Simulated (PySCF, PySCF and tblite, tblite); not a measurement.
# C₅H₁₀O: conformers and averaged spectra, part 3 of 3

PySCF and tblite. Atoms count from 0. Earlier steps stand in the parts before.

## Step 14: Shieldings, conformer 1: wB97X-D/pcSseg-1

What the job is given:

```
{"job": {"xc": "wB97X-D", "basis": "pcSseg-1", "scf": {"guess": "atom"}, "kind": "nmr", "pop": false}, "charge": 0, "multiplicity": 1}
C      2.133569    -0.226014    -0.237033
C      0.906093     0.292118     0.471098
O      0.965415     0.775271     1.576504
C     -0.418971     0.164513    -0.273285
C     -0.978322    -1.241038    -0.027799
C     -1.398536     1.241738     0.163530
H      2.406262     0.484403    -1.035577
H      1.945907    -1.195296    -0.723163
H      2.969767    -0.306952     0.468532
H     -0.207385     0.262832    -1.353296
H     -1.187016    -1.387176     1.043566
H     -1.920130    -1.381243    -0.579514
H     -0.281981    -2.030749    -0.349036
H     -1.557574     1.189557     1.250273
H     -2.367861     1.118702    -0.342318
H     -1.016834     2.248277    -0.063891
```

The program printed:

```text
final grid: 120968 points
cycle   1  E = -271.4185342094  dE =  1.930e+00  |g| = 1.046e+00  |ddm| = 3.422e+00
cycle   2  E = -271.4333301298  dE = -1.480e-02  |g| = 1.099e+00  |ddm| = 1.790e+00
cycle   3  E = -271.6525046974  dE = -2.192e-01  |g| = 2.193e-01  |ddm| = 1.089e+00
cycle   4  E = -271.6619578675  dE = -9.453e-03  |g| = 4.186e-02  |ddm| = 1.590e-01
cycle   5  E = -271.6623493791  dE = -3.915e-04  |g| = 9.874e-03  |ddm| = 5.663e-02
cycle   6  E = -271.6623754354  dE = -2.606e-05  |g| = 3.259e-03  |ddm| = 1.340e-02
cycle   7  E = -271.6623788941  dE = -3.459e-06  |g| = 7.532e-04  |ddm| = 7.008e-03
cycle   8  E = -271.6623791702  dE = -2.761e-07  |g| = 1.954e-04  |ddm| = 2.553e-03
cycle   9  E = -271.6623791836  dE = -1.349e-08  |g| = 5.686e-05  |ddm| = 4.372e-04
cycle  10  E = -271.6623791847  dE = -1.022e-09  |g| = 1.658e-05  |ddm| = 1.013e-04
cycle  11  E = -271.6623791848  dE = -1.138e-10  |g| = 4.060e-06  |ddm| = 2.910e-05
converged SCF energy = -271.6623791848

GIAO shielding tensors (ppm)
atom      isotropic    diamagn.    paramagn.     s11        s22        s33       span
  0 C      154.017     251.794     -97.777    130.830    142.798    188.423     57.593
  1 C      -32.213     250.734    -282.947   -119.966    -76.018     99.344    219.310
  2 O     -329.775     401.978    -731.752   -924.345   -429.254    364.275   1288.621
  3 C      142.610     250.930    -108.320    126.805    134.972    166.054     39.249
  4 C      162.699     247.737     -85.038    149.120    154.581    184.396     35.276
  5 C      166.389     246.128     -79.739    155.014    160.900    183.253     28.240
  6 H       29.427      29.444      -0.017     26.410     28.300     33.572      7.163
  7 H       28.899      30.740      -1.841     25.326     30.042     31.329      6.003
  8 H       29.516      28.732       0.784     26.053     27.611     34.884      8.831
  9 H       29.229      34.008      -4.779     25.461     29.020     33.205      7.744
 10 H       30.582      30.739      -0.157     26.977     28.867     35.904      8.927
 11 H       30.292      30.220       0.072     26.504     28.034     36.337      9.833
 12 H       30.145      30.872      -0.727     25.676     28.969     35.791     10.115
 13 H       29.844      30.431      -0.587     26.324     28.016     35.192      8.869
 14 H       30.773      29.801       0.972     26.577     28.907     36.836     10.258
 15 H       30.526      29.899       0.627     26.287     27.921     37.370     11.082
```

It took 28 s on 1 thread of Arm Neoverse N1, shared host; peak memory 0.94 GiB.

In short: HOMO -9.03 eV, LUMO 1.56 eV; dipole 2.90 D.

## Step 15: Single-point energy, conformer 1: B97-D/6-311G**

The job, as its differences from that of step 14:

```diff
@@ -1,2 +1,2 @@
-{"job": {"xc": "wB97X-D", "basis": "pcSseg-1", "scf": {"guess": "atom"}, "kind": "nmr", "pop": false}, "charge": 0, "multiplicity": 1}
+{"job": {"xc": "B97-D", "basis": "6-311G**", "kind": "sp"}, "charge": 0, "multiplicity": 1}
 C      2.133569    -0.226014    -0.237033
```

The program printed:

```text
coarse grid: 12720 points
cycle   1  E = -271.4495299565  dE =  4.235e-01  |g| = 9.774e-01  |ddm| = 2.981e+00
cycle   2  E = -270.3979943114  dE =  1.052e+00  |g| = 2.355e+00  |ddm| = 4.881e+00
cycle   3  E = -271.6087228804  dE = -1.211e+00  |g| = 4.172e-01  |ddm| = 4.445e+00
cycle   4  E = -271.6475979207  dE = -3.888e-02  |g| = 1.393e-01  |ddm| = 4.282e-01
cycle   5  E = -271.6518002425  dE = -4.202e-03  |g| = 3.070e-02  |ddm| = 1.062e-01
cycle   6  E = -271.6520057458  dE = -2.055e-04  |g| = 1.228e-02  |ddm| = 3.278e-02
cycle   7  E = -271.6520413133  dE = -3.557e-05  |g| = 2.142e-03  |ddm| = 1.144e-02
cycle   8  E = -271.6520423645  dE = -1.051e-06  |g| = 4.991e-04  |ddm| = 2.549e-03
final grid: 120968 points
cycle   9  E = -271.6552703802  dE = -1.185e-04  |g| = 1.209e-02  |ddm| = 4.325e-02
cycle  10  E = -271.6551449628  dE =  1.254e-04  |g| = 2.704e-02  |ddm| = 2.545e-02
cycle  11  E = -271.6552945410  dE = -1.496e-04  |g| = 5.756e-03  |ddm| = 2.231e-02
cycle  12  E = -271.6553008382  dE = -6.297e-06  |g| = 9.072e-04  |ddm| = 5.934e-03
cycle  13  E = -271.6553010334  dE = -1.952e-07  |g| = 2.493e-04  |ddm| = 8.770e-04
cycle  14  E = -271.6553010482  dE = -1.485e-08  |g| = 4.373e-05  |ddm| = 2.340e-04
cycle  15  E = -271.6553010487  dE = -4.690e-10  |g| = 7.299e-06  |ddm| = 4.507e-05
converged SCF energy = -271.6553010487
```

It took 26 s on 1 thread of Arm Neoverse N1, shared host; peak memory 0.68 GiB.

This run: HOMO -5.44 eV, LUMO -1.30 eV; dipole 2.62 D.

## Step 16: Shieldings, conformer 2: wB97X-D/pcSseg-1

What the job is given:

```
{"job": {"xc": "wB97X-D", "basis": "pcSseg-1", "scf": {"guess": "atom"}, "kind": "nmr", "pop": false}, "charge": 0, "multiplicity": 1}
C      1.808260    -0.345304     0.464297
C      0.965901    -0.110607    -0.767130
O      1.467345    -0.008877    -1.861403
C     -0.542381     0.017313    -0.584611
C     -1.133216    -1.043315     0.337530
C     -0.875671     1.432322    -0.107658
H      1.690107    -1.389540     0.796462
H      1.496872     0.295066     1.303678
H      2.863644    -0.168119     0.221733
H     -0.951398    -0.108564    -1.599844
H     -2.230995    -0.963750     0.355182
H     -0.878907    -2.061843     0.005980
H     -0.781057    -0.924573     1.374604
H     -0.458435     2.190823    -0.786166
H     -0.481280     1.622291     0.903841
H     -1.966386     1.575622    -0.067905
```

The program printed:

```text
final grid: 120968 points
cycle   1  E = -271.4211717469  dE =  1.927e+00  |g| = 1.038e+00  |ddm| = 3.424e+00
cycle   2  E = -271.4474284216  dE = -2.626e-02  |g| = 1.065e+00  |ddm| = 1.762e+00
cycle   3  E = -271.6514687925  dE = -2.040e-01  |g| = 2.113e-01  |ddm| = 1.046e+00
cycle   4  E = -271.6601958627  dE = -8.727e-03  |g| = 4.373e-02  |ddm| = 1.549e-01
cycle   5  E = -271.6606234868  dE = -4.276e-04  |g| = 9.219e-03  |ddm| = 6.152e-02
cycle   6  E = -271.6606468369  dE = -2.335e-05  |g| = 3.102e-03  |ddm| = 1.249e-02
cycle   7  E = -271.6606500152  dE = -3.178e-06  |g| = 7.977e-04  |ddm| = 7.043e-03
cycle   8  E = -271.6606502911  dE = -2.759e-07  |g| = 1.982e-04  |ddm| = 2.662e-03
cycle   9  E = -271.6606503050  dE = -1.385e-08  |g| = 5.853e-05  |ddm| = 4.372e-04
cycle  10  E = -271.6606503060  dE = -9.567e-10  |g| = 1.710e-05  |ddm| = 9.846e-05
converged SCF energy = -271.6606503060

GIAO shielding tensors (ppm)
atom      isotropic    diamagn.    paramagn.     s11        s22        s33       span
  0 C      159.124     252.557     -93.433    143.219    148.524    185.629     42.410
  1 C      -32.269     250.216    -282.485   -117.159    -76.813     97.166    214.325
  2 O     -353.069     399.832    -752.902   -938.937   -425.440    305.170   1244.107
  3 C      138.726     249.733    -111.007    121.111    127.389    167.679     46.568
  4 C      164.634     248.458     -83.824    153.650    157.723    182.530     28.879
  5 C      162.945     247.689     -84.745    148.605    155.164    185.066     36.461
  6 H       29.416      30.003      -0.587     25.346     29.658     33.243      7.897
  7 H       29.138      31.277      -2.139     25.359     30.401     31.656      6.297
  8 H       29.658      28.875       0.783     26.260     27.686     35.029      8.769
  9 H       29.312      32.768      -3.455     26.297     27.908     33.733      7.436
 10 H       30.297      29.865       0.431     26.427     27.944     36.519     10.092
 11 H       30.254      30.441      -0.187     26.711     27.306     36.747     10.036
 12 H       30.364      31.447      -1.083     27.372     29.286     34.435      7.062
 13 H       30.197      29.879       0.318     26.005     27.837     36.750     10.745
 14 H       30.469      30.903      -0.434     26.852     29.719     34.836      7.983
 15 H       30.259      29.719       0.541     26.695     27.671     36.411      9.716
```

It took 27 s on 1 thread of Arm Neoverse N1, shared host; peak memory 0.91 GiB.

Key values: HOMO -8.97 eV, LUMO 1.58 eV; dipole 3.04 D.

## Step 17: Single-point energy, conformer 2: B97-D/6-311G**

The job, as its differences from that of step 16:

```diff
@@ -1,2 +1,2 @@
-{"job": {"xc": "wB97X-D", "basis": "pcSseg-1", "scf": {"guess": "atom"}, "kind": "nmr", "pop": false}, "charge": 0, "multiplicity": 1}
+{"job": {"xc": "B97-D", "basis": "6-311G**", "kind": "sp"}, "charge": 0, "multiplicity": 1}
 C      1.808260    -0.345304     0.464297
```

The program printed:

```text
coarse grid: 12720 points
cycle   1  E = -271.4492107948  dE =  4.186e-01  |g| = 9.724e-01  |ddm| = 2.974e+00
cycle   2  E = -270.3848853815  dE =  1.064e+00  |g| = 2.353e+00  |ddm| = 5.680e+00
cycle   3  E = -271.6022731090  dE = -1.217e+00  |g| = 4.343e-01  |ddm| = 5.271e+00
cycle   4  E = -271.6440516366  dE = -4.178e-02  |g| = 1.489e-01  |ddm| = 4.561e-01
cycle   5  E = -271.6489353322  dE = -4.884e-03  |g| = 2.780e-02  |ddm| = 1.080e-01
cycle   6  E = -271.6490916943  dE = -1.564e-04  |g| = 1.299e-02  |ddm| = 3.156e-02
cycle   7  E = -271.6491324036  dE = -4.071e-05  |g| = 1.543e-03  |ddm| = 1.197e-02
cycle   8  E = -271.6491329300  dE = -5.264e-07  |g| = 3.072e-04  |ddm| = 1.749e-03
final grid: 120968 points
cycle   9  E = -271.6533915093  dE = -1.188e-04  |g| = 1.321e-02  |ddm| = 4.414e-02
cycle  10  E = -271.6532188317  dE =  1.727e-04  |g| = 3.145e-02  |ddm| = 3.032e-02
cycle  11  E = -271.6534221182  dE = -2.033e-04  |g| = 5.565e-03  |ddm| = 2.643e-02
cycle  12  E = -271.6534280799  dE = -5.962e-06  |g| = 9.264e-04  |ddm| = 5.767e-03
cycle  13  E = -271.6534282778  dE = -1.978e-07  |g| = 2.596e-04  |ddm| = 7.842e-04
cycle  14  E = -271.6534282940  dE = -1.628e-08  |g| = 3.890e-05  |ddm| = 2.676e-04
cycle  15  E = -271.6534282944  dE = -3.699e-10  |g| = 9.385e-06  |ddm| = 4.920e-05
converged SCF energy = -271.6534282944
```

Wall time 27 s (1 thread of Arm Neoverse N1, shared host); peak memory 0.69 GiB.

This run: HOMO -5.37 eV, LUMO -1.29 eV; dipole 2.72 D.

## Step 18: The ensemble: properties at wB97X-D/pcSseg-1

What the job is given:

```
{"job": {"study": "conf", "smiles": "CC(=O)C(C)C", "search": {"seed": 2304, "n_embed": 90, "ff_keep": 14, "window": 3.0, "nmax": 8, "temps": [180, 230, 298.15, 330, 400], "t_ref": 298.15, "order": 0.002, "geom": true}, "level": {"nmr": {"xc": "wB97X-D", "basis": "pcSseg-1", "scf": {"guess": "atom"}}, "sp": {"xc": "B97-D", "basis": "6-311G**"}, "change": "wB97X-D/pcSseg-1; energies B97-D/6-311G**; guess atom", "top": 4}, "kind": "conf"}, "charge": 0, "multiplicity": 1}
C      2.133569    -0.226014    -0.237033
C      0.906093     0.292118     0.471098
O      0.965415     0.775271     1.576504
C     -0.418971     0.164513    -0.273285
C     -0.978322    -1.241038    -0.027799
C     -1.398536     1.241738     0.163530
H      2.406262     0.484403    -1.035577
H      1.945907    -1.195296    -0.723163
H      2.969767    -0.306952     0.468532
H     -0.207385     0.262832    -1.353296
H     -1.187016    -1.387176     1.043566
H     -1.920130    -1.381243    -0.579514
H     -0.281981    -2.030749    -0.349036
H     -1.557574     1.189557     1.250273
H     -2.367861     1.118702    -0.342318
H     -1.016834     2.248277    -0.063891
```

The program printed:

```text
conformer  sym    E(xTB)   E(DFT)   G(298.15 K)  weight  dipole/D
    1     C1      0.000    0.000    0.000   0.8833    2.615
    2     C1      0.120    0.818    1.199   0.1167    2.722

mean shielding (ppm) by class
class atoms           180 K      230 K   298.15 K      330 K      400 K
  0 C  0            154.235    154.399    154.612    154.702    154.874
  1 C  1            -32.215    -32.217     -32.22     -32.22    -32.222
  2 O  2           -330.772    -331.52   -332.492     -332.9   -333.684
  3 C  3            142.444    142.319    142.157    142.089    141.958
  4 C  4,5          164.512    164.487    164.456    164.443    164.417
  5 H  6,7,8         29.286      29.29     29.295     29.297     29.301
  6 H  9             29.232     29.235     29.239      29.24     29.243
  7 H  10,11,12      30.358     30.356     30.354     30.353     30.351
```

Run time: 1.8 min. Hardware: 1 thread of Arm Neoverse N1, shared host. This counts the runs that the step sums up.

Against the first level, at 298 K (shifts, ppm; largest changes first):

```csv
atoms,PBE0/pcSseg-1 in chloroform,wB97X-D/pcSseg-1,change
O2,637.7,665.7,+28.0
C1,222.1,216.8,-5.4
C3,43.9,42.4,-1.5
C0,30.3,29.9,-0.4
"C4, C5",20.4,20.1,-0.3
H9,2.38,2.14,-0.24
"H6, H7, H8",2.22,2.08,-0.13
"H10, H11, H12 and 3 more",1.04,1.03,-0.01
```

Weights: from PBE0/def2-TZVP in chloroform energies 1: 82 %, 2: 18 %; from B97-D/6-311G** energies 1: 88 %, 2: 12 % (with a dispersion term where the level has one and the same thermal terms, so they don't follow from the SCF energies alone). Times: 4.3 min and 1.8 min.

## Step 19: Summary of results

The summary covers parts 1 to 3.

```
                                         quantity                                                value
                                       conformers  2; the first in weight is no. 1 (C1), 82 % at 298 K
                          root-mean-square dipole                                               3.60 D
averaged ¹³C shifts (PBE0/pcSseg-1 in chloroform)                          222.1, 43.9, 30.3, 20.4 ppm
 averaged ¹H shifts (PBE0/pcSseg-1 in chloroform)                                 2.38, 2.22, 1.04 ppm
```

In words: Conformer 1 leads with 82 % at 298 K, and its share goes from 90 % at 180 K to 77 % at 400 K. Among conformers over 5 %, C0 differs by 5.1 ppm, while the average moves by 0.7 ppm from 180 to 400 K. Against 2 measured ¹³C shifts the average misses by 2.2 ppm, the leading conformer alone by 1.7 ppm. Against 2 measured ¹H shifts the average misses by 0.14 ppm, the leading conformer alone by 0.11 ppm. Vibration is missing from the shifts, so part of that gap is not the functional's. Between PBE0/pcSseg-1 in chloroform and wB97X-D/pcSseg-1, O2 changes most, by 28.0 ppm; the energies behind both averages, dispersion terms included where typed, rank the same conformer first.
